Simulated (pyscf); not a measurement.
InH₃ (SMILES [InH3]) + H₂ (SMILES [H][H]) → InH (SMILES [InH]) [singlet] + H₂ (SMILES [H][H]) + H₂ (SMILES [H][H]), a multi-bond step (singlet surface; H–In, H–In, H–H broken, H–H, H–H formed). Single points on ωB97X-D3(BJ)/def2-SVP structures (PySCF, gas phase). Energies in kJ/mol from the separated reactants.

Small-basis levels: PySCF, no dispersion term, spherical d functions. 

Question: In single points MP2/6-31G*+LANL2DZ puts the saddle at 275.1 kJ/mol and the reaction energy at -3.2 kJ/mol. Should these be trusted to within a few kcal/mol? Compare with ωB97M-D3(BJ)/def2-TZVP.

Answer: ωB97M-D3(BJ)/def2-TZVP gives ΔE‡ = 221.3 kJ/mol and ΔE = +15.9 kJ/mol. MP2/6-31G*+LANL2DZ lies 53.8 kJ/mol over it in the barrier and 19.1 kJ/mol under it in the reaction energy, so on this step it does not hold to within 12.6 kJ/mol. ωB97M-D3(BJ)/def2-TZVP has limits of its own. This is the saddle that the search found; another between the same sides may lie lower. In the def2 sets elements past Kr carry core potentials, without spin-orbit coupling.
